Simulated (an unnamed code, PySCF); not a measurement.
Dimer: H2O (SMILES O) (first 3 atoms) with C2H4 (SMILES C=C); geometry from B3LYP-D3(BJ)/def2-TZVP, rigid monomers moved along the line of their centres of mass till H3···C5 is 2.24 Å.
(charge 0, multiplicity 1):
```xyz
9

O      0.13675     0.07344    -0.50662
H     -0.67680     0.52213    -0.75764
H      0.11648     0.04018     0.45891
C     -0.30814    -0.57715     2.56735
C      0.32018     0.59024     2.61756
H     -1.38763    -0.64600     2.62917
H      0.23164    -1.51096     2.46630
H      1.39980     0.65944     2.55974
H     -0.21994     1.52355     2.72234
```

Interaction energies are E(AB) − E(A) − E(B) at the monomers' geometry in the complex; basis-set methods are counterpoise corrected.

Correlated levels freeze the cores. CBS: X⁻³ extrapolation of the correlation energy, Hartree–Fock from the larger set.

Programs: unnamed code (Gaussian orbitals); PySCF for the dispersion terms.

PBE/def2-TZVPPD gives -1.82 kcal/mol for the interaction energy.

### Question
How do the other levels lie against it? Give each less PBE: PBE-D3(BJ)/def2-TZVPPD, r2SCAN/def2-TZVPPD, B3LYP/def2-TZVPPD, wB97M-V/def2-TZVPPD, MP2/CBS(aug-cc-pVDZ, aug-cc-pVTZ), MP2/CBS(aug-cc-pVDZ, aug-cc-pVTZ) + ΔCCSD(T)/aug-cc-pVDZ.

### Answer
PBE-D3(BJ)/def2-TZVPPD -0.92; r2SCAN/def2-TZVPPD -0.35; B3LYP/def2-TZVPPD 1.11; wB97M-V/def2-TZVPPD -0.07; MP2/CBS(aug-cc-pVDZ, aug-cc-pVTZ) -0.25; MP2/CBS(aug-cc-pVDZ, aug-cc-pVTZ) + ΔCCSD(T)/aug-cc-pVDZ 0.09 kcal/mol. 2 of 6 lie above PBE; the widest gap is to B3LYP/def2-TZVPPD.

The unnamed code is a quantum-chemistry and plane-wave program.
